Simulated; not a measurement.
Rock-salt SrSe, treated with r²SCAN-D4 (plane waves, PAW).

Numerical settings: plane-wave cutoff 560 eV, 10×10×10 k mesh, Fermi–Dirac smearing 0.01 eV, scalar-relativistic PAW data made under PBE.

Properties against volume:

```tsv
V (Å³/atom)	P (GPa)	direct gap at Γ (eV)	smallest gap on the k mesh (eV)
28.758	3.23	4.027	2.513
29.370	2.04	3.913	2.563
29.982	0.97	3.804	2.610
30.594	0.00	3.700	2.653
31.206	-0.87	3.600	2.693
31.818	-1.65	3.505	2.730
32.430	-2.35	3.413	2.764
```

The fundamental gap (2.65 eV at the equilibrium volume, with added k points) lies elsewhere than Γ–Γ.

Spin–orbit coupling is not included.
